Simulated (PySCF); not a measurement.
# doublet CHNS+: levels of theory compared

Wanted: a comparison of 6 runs (U-r2SCAN/STO-6G, UB3LYP/STO-6G, UPBE0/STO-6G, USVWN5/STO-6G, NEVPT2(3,3)/STO-6G, UCCSDT/STO-6G) of doublet CHNS+. The job is set up through a Python script.

Program for the calculation: PySCF 2.14.0.

7 further runs of the same task are left out: 3 that didn't finish, 4 set aside as unsound or not needed.

## (1) The structure to begin with

CHNS+ has 4 atoms, charge +1, and is taken as a doublet. SMILES of the parent species: `N=C=S`. Geometry: relaxed at PBE0-D4/def2-TZVP. That shape belongs to the parent species and isn't relaxed for this state.

Bond lengths: N1–C2 1.197 Å, C2–S3 1.563 Å, N1–H4 1.004 Å. Angles: N1–C2–S3 174.4°, C2–N1–H4 132.5°.

## (2) The energy at U-r2SCAN/STO-6G (run 1)

Input file calc.py:

```python
from pyscf import gto, dft

system = gto.Mole()
system.atom = [
    ('N', (-0.250070, 0.634650, -0.475270)),
    ('C', (0.306250, -0.206190, 0.170680)),
    ('S', (1.162880, -1.237190, 0.975330)),
    ('H', (-1.219070, 0.808720, -0.670740)),
]
system.max_memory = 1860
system.spin = 1
system.verbose = 3
system.charge = 1
system.basis = 'sto-6g'
system.build()

calc0 = dft.UKS(system)
calc0.xc = 'r2scan'
calc0.conv_tol = 1e-10
calc0.grids.level = 5
calc0.kernel()
if not calc0.converged:
    calc0 = calc0.newton().run(calc0.mo_coeff, calc0.mo_occ)

e_tot = calc0.e_tot
print('E(%s) = %.9f' % ('R2SCAN', e_tot))
```

Launch:

```sh
$ OMP_NUM_THREADS=1 python calc.py
```

The program printed:

```text
WARN: HOMO -0.239549498360809 >= LUMO -0.239549498360806

converged SCF energy = -489.593966466998  <S^2> = 0.77511382  2S+1 = 2.0249581
E(R2SCAN) = -489.593966467
```

Run time: 7.8 s. Hardware: 1 thread of Arm Neoverse V1, shared host; peak memory 0.22 GiB.

## (3) The energy at UB3LYP/STO-6G (run 2)

Input file calc.py:

```python
from pyscf import gto, dft

molecule = gto.M(
    atom='N -0.250070 0.634650 -0.475270; C 0.306250 -0.206190 0.170680; S 1.162880 -1.237190 0.975330; H -1.219070 0.808720 -0.670740',
    basis='sto-6g',
    spin=1,
    verbose=3,
    charge=1,
    max_memory=1860,
)

mf = dft.UKS(molecule, xc='b3lyp')
mf.conv_tol = 1e-10
mf.grids.level = 5
mf.kernel()
if not mf.converged:
    mf = mf.newton().run(mf.mo_coeff, mf.mo_occ)

e_tot = mf.e_tot
print(f'total energy: {e_tot:.8f} hartree')
```

Launch:

```sh
$ OMP_NUM_THREADS=1 python calc.py
```

The program printed:

```text
converged SCF energy = -489.631214143614  <S^2> = 0.77226382  2S+1 = 2.0221413
total energy: -489.63121414 hartree
```

It took 5.7 s on 1 thread of Arm Neoverse V1, shared host; peak memory 0.21 GiB.

Run 3 isn't shown in full; the table further down has it.

## (4) The energy at USVWN5/STO-6G (run 4)

Input file start.xyz:

```xyz
4
CHNS
N     -0.250070     0.634650    -0.475270
C      0.306250    -0.206190     0.170680
S      1.162880    -1.237190     0.975330
H     -1.219070     0.808720    -0.670740
```

Input file run.py:

```python
from pyscf import gto, dft

mol = gto.Mole()
mol.atom = 'start.xyz'
mol.verbose = 3
mol.spin = 1
mol.max_memory = 1860
mol.charge = 1
mol.basis = 'sto-6g'
mol.build()

mf = dft.UKS(mol, xc='svwn')
mf.grids.level = 5
mf.conv_tol = 1e-10
mf.kernel()
if not mf.converged:
    mf = mf.newton().run(mf.mo_coeff, mf.mo_occ)

e_tot = mf.e_tot
print('E = %.10f Eh' % e_tot)
```

Launch:

```sh
$ OMP_NUM_THREADS=1 python run.py
```

The program printed:

```text
converged SCF energy = -487.416934635557  <S^2> = 0.75545293  2S+1 = 2.0054455
E = -487.4169346356 Eh
```

It took 3.3 s on 1 thread of Arm Neoverse V1, shared host; peak memory 0.14 GiB.

Run 5 isn't shown in full; the table further down has it.

## (5) The energy at UCCSDT/STO-6G (run 6)

Input file job.py:

```python
from pyscf import gto, cc

molecule = gto.Mole()
molecule.atom = '''
N     -0.472564     1.199315    -0.898130
C      0.578729    -0.389643     0.322538
S      2.197525    -2.337950     1.843107
H     -2.303708     1.528259    -1.267515
'''
molecule.verbose = 3
molecule.charge = 1
molecule.basis = 'sto-6g'
molecule.unit = 'bohr'
molecule.max_memory = 1860
molecule.spin = 1
molecule.build()

calc0 = molecule.UHF()
calc0.conv_tol = 1e-10
calc0.kernel()
if not calc0.converged:
    calc0 = calc0.newton().run(calc0.mo_coeff, calc0.mo_occ)

mycc = cc.CCSDT(calc0, frozen=7)
mycc.kernel()
energy = mycc.e_tot
print('E(%s) = %.9f' % ('CCSDT', energy))
```

Launch:

```sh
$ OMP_NUM_THREADS=1 python job.py
```

The program printed:

```text
converged SCF energy = -488.5114121559  <S^2> = 0.98095501  2S+1 = 2.2189682
_make_eris_incore_UCCSDT

WARN: A large `blksize_v_aaa` is being used, which may cause large memory consumption
      for storing contraction intermediates. If memory is sufficient, consider using
      `pyscf.cc.uccsdt_highm.UCCSDT` instead.

WARN: A large `blksize_v_aab` is being used, which may cause large memory consumption
      for storing contraction intermediates. If memory is sufficient, consider using
      `pyscf.cc.uccsdt_highm.UCCSDT` instead.

UCCSDT converged
E(UCCSDT) = -488.6954516018356   E_corr = -0.1840394459357174
E_corr(same-spin) = -0.0326619008883645
E_corr(oppo-spin) = -0.151377545047353
E(CCSDT) = -488.695451602
```

Run time: 3.3 s. Hardware: 1 thread of Arm Neoverse V1, shared host; peak memory 0.12 GiB.

## (6) Overview of the runs

| run | level | integration grid | active selection | energy (Eh) | HOMO energy (eV) | LUMO energy (eV) | ⟨S²⟩ | wall time |
| --- | --- | --- | --- | --- | --- | --- | --- | --- |
| 1 | U-r2SCAN/STO-6G | 5 | – | -489.593966 | -12.93 | -11.82 | 0.775 | 7.8 s |
| 2 | UB3LYP/STO-6G | 5 | – | -489.631214 | -13.67 | -11.18 | 0.772 | 5.7 s |
| 3 | UPBE0/STO-6G | 5 | – | -489.403359 | -13.88 | -10.87 | 0.778 | 5.4 s |
| 4 | USVWN5/STO-6G | 5 | – | -487.416935 | -12.71 | -12.48 | 0.755 | 3.3 s |
| 5 | NEVPT2(3,3)/STO-6G | – | mp2 natural orbitals | -488.671460 | – | – | – | 1.7 s |
| 6 | UCCSDT/STO-6G | – | – | -488.695452 | -16.03 | -4.68 | 0.981 | 3.3 s |

## (7) Summary of results

```
                                                         quantity          value
                                              run 6: total energy  -488.69545 Eh
run 6: HOMO energy (Hartree–Fock orbitals) (highest over α and β)      -16.03 eV
 run 6: LUMO energy (Hartree–Fock orbitals) (lowest over α and β)       -4.68 eV
               run 6: correlation energy (7 core orbitals frozen)     -184.0 mEh
                         run 6: ⟨S²⟩ of the reference determinant          0.981
                                             run 6: T1 diagnostic          0.043
```

In words: Totals of different functionals can't be ranked against each other. In runs 1, 2, 3, 4, 5, 6 the basis is minimal, so the values are rough. Spin contamination of the reference: run 6 ⟨S²⟩ = 0.98. All runs together took 27 s, the longest 7.8 s.
